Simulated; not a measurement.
Input file for the program: R-wB97X-V/def2-TZVPPD on NH3 (SMILES N) with ghost functions. Files ending in .json are basis or fitting sets from the Basis Set Exchange.

Input:
```yaml
crystal:
  periodic: [false, false, false]
  atoms:
    - {symbol: N, position_ang: [0.32518778, -0.61127628, 3.56927136]}
    - {symbol: H, position_ang: [-0.00626408, -1.54984154, 3.37537292]}
    - {symbol: H, position_ang: [1.28532462, -0.68192429, 3.88685659]}
    - {symbol: H, position_ang: [-0.22638227, -0.24281294, 4.33617965]}
basis:
  gaussian:
    orbitals: def2-TZVPPD.json
    ghost_atoms:
      - {symbol: O, position_ang: [-0.04742771, 1.04059696, 1.31714254]}
      - {symbol: Si, position_ang: [-0.63688943, 0.35662861, -0.03988783]}
      - {symbol: O, position_ang: [0.39431490, 0.50732271, -1.31815438]}
      - {symbol: H, position_ang: [0.11139915, 0.46930399, 2.10347644]}
      - {symbol: H, position_ang: [-1.86126226, 1.04050751, -0.49612203]}
      - {symbol: H, position_ang: [-0.91253385, -1.08148378, 0.23563361]}
      - {symbol: H, position_ang: [1.31175691, 0.25786759, -1.18255999]}
hamiltonian:
  xc: {name: wB97X-V}
scf: {lower_state_search: off}
```

Output:

```
WARN dft: RAYON_NUM_THREADS=1 ignored (pool sized by the plan → 1); use --threads N
Functional definition: wB97X-V
these checks for a lower state are left out or cut short: stability, starts, cluster_reference, orbital_swaps, neighbouring_geometries, increment
integrals: 0.29 GiB planned
1230 factors; their error is unknown
integrals: 0.33 GiB planned
383 factors; integrals over basis functions are off by at most 3.3e-5 eV
mean field: 1.93 GiB planned
mean field evaluation 1: about -1535.8245 eV, gradient 4.3e1 eV
mean field evaluation 2: about -1536.3212 eV, gradient 3.9e1 eV
mean field evaluation 4: about -1539.1891 eV, gradient 2.4e-1 eV
mean field evaluation 8: about -1539.1878 eV, gradient 2.7e-2 eV
mean field -1539.18780044 eV, -56.5641083673 hartree, gradient 3.9e-6 eV, S^2 0.000000; 0 other end points of the search recorded, 0 dependent functions left out
reference -1539.18779859 eV, -56.5641082994 hartree; 5, 5 occupied and 279, 279 virtual orbitals, 1230 factors
Total energy: -1539.18779859 eV, -56.5641082994 hartree
Checks for a lower state left out: stability, starts, cluster_reference, orbital_swaps, neighbouring_geometries, increment
```

Self-consistency was reached.

Cost: around 7 core-seconds (rough).
